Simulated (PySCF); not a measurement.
Rows and methods have been separated. Pair them.

C3H6N2.
Cartesian coordinates in Å at the PBE0-D3(BJ)/def2-SVP level; atoms count from 1:
```
atom  x, y, z in Å
C1     0.9407   -0.8834    0.2448
N2     0.0732    0.2755    0.2084
C3    -1.2886    0.0810   -0.2445
C4     0.6235    1.4779    0.0713
N5     1.1021    2.5362   -0.0167
H6     1.9002   -0.6124    0.7036
H7     0.4738   -1.6698    0.8576
H8     1.1353   -1.2929   -0.7639
H9    -1.8570    1.0107   -0.1140
H10   -1.3376   -0.2183   -1.3080
H11   -1.7656   -0.7046    0.3614
```

The closed-shell ground state was solved 7 times with PySCF (density fitting, gas phase), always with PBE0, in these basis sets: 6-311+G(2d,p), 6-31G, IGLO-III, STO-3G, def2-SVP, def2-TZVP and pcSseg-1.

```tsv
row	total energy (Eh)	HOMO (eV)	LUMO (eV)	dipole (D)
P	-224.2853	-4.62	4.39	3.94
Q	-226.9609	-6.89	1.26	4.77
R	-227.2150	-7.05	0.30	5.01
S	-227.2108	-7.03	0.69	4.97
T	-227.1917	-7.05	-0.04	5.03
U	-227.0513	-6.72	1.33	4.84
V	-227.1020	-7.00	0.94	4.98
```

Task: Which basis belongs to which row?

Result: P = STO-3G, Q = def2-SVP, R = IGLO-III, S = def2-TZVP, T = 6-311+G(2d,p), U = 6-31G, V = pcSseg-1. From the lowest total energy up: IGLO-III (235 functions) 0 eV; def2-TZVP (191 functions) +0.12 eV; 6-311+G(2d,p) (171 functions) +0.64 eV; pcSseg-1 (115 functions) +3.08 eV; 6-31G (57 functions) +4.46 eV; def2-SVP (100 functions) +6.92 eV; STO-3G (31 functions) +79.72 eV.

Wall-clock times with 11 atoms in the input: PBE0/STO-3G NMR shielding, 2.1 s; PBE0/6-31G NMR shielding, 3.8 s; PBE0/def2-SVP NMR shielding, 5.9 s; PBE0/pcSseg-1 NMR shielding, 9.6 s; PBE0/6-311+G(2d,p) NMR shielding, 13 s; PBE0/def2-TZVP NMR shielding, 15 s; PBE0/IGLO-III NMR shielding, 17 s. They ran on one thread of Arm Neoverse V2 (where recorded). Each time covers all that its run computed. Some hosts were shared with other jobs, which can slow a run.
